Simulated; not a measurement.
Input (B2GP-PLYP/def2-TZVPD):

Input:
```yaml
crystal:
  periodic: [false, false, false]
  atoms:
    - {symbol: C, position_ang: [-0.86779925, -0.02842753, -0.08465418]}
    - {symbol: O, position_ang: [-0.88803194, -1.05093051, 0.59213902]}
    - {symbol: O, position_ang: [0.14572903, 0.69139384, -0.44565963]}
    - {symbol: H, position_ang: [-1.80224265, 0.42334062, -0.47790280]}
    - {symbol: C, position_ang: [1.53606667, 0.43224451, 0.07324310]}
    - {symbol: H, position_ang: [1.59861714, -0.65948461, 0.19327966]}
    - {symbol: H, position_ang: [2.13244424, 0.68953549, -0.81874536]}
basis:
  gaussian:
    orbitals: def2-TZVPD
hamiltonian:
  xc: {name: B2GP-PLYP}
total_charge: -1
magnetization: {spin_polarized: false}
correlation: {electrons: outside_noble_gas}
```

End of the output:

```
WARN dft: RAYON_NUM_THREADS=4 ignored (pool sized by the plan → 4); use --threads N
Functional definition: B2GP-PLYP
integrals: 0.25 GiB planned
1197 factors; integrals over basis functions are off by at most 1.1e-3 eV
mean field: 0.91 GiB planned
mean field evaluation 1: about -6200.3173 eV, gradient 3.5e1 eV
mean field evaluation 2: about -6200.3176 eV, gradient 3.5e1 eV
mean field evaluation 4: about -6203.1095 eV, gradient 5.0e0 eV
mean field evaluation 8: about -6203.1658 eV, gradient 2.6e-1 eV
mean field evaluation 16: about -6203.1661 eV, gradient 1.4e-4 eV
mean field -6203.16607851 eV, -227.9621487284 hartree, gradient 4.3e-6 eV, S^2 0.000000; 0 other end points of the search recorded, 0 dependent functions left out
4 core orbitals not correlated
reference -6203.16619746 eV, -227.9621530996 hartree; 12, 12 occupied and 165, 165 virtual orbitals, 1197 factors
second order -25.57001784 eV of doubles, -0.00000000 eV of singles
Total energy: -6212.37140388 eV, -228.3004381961 hartree
```
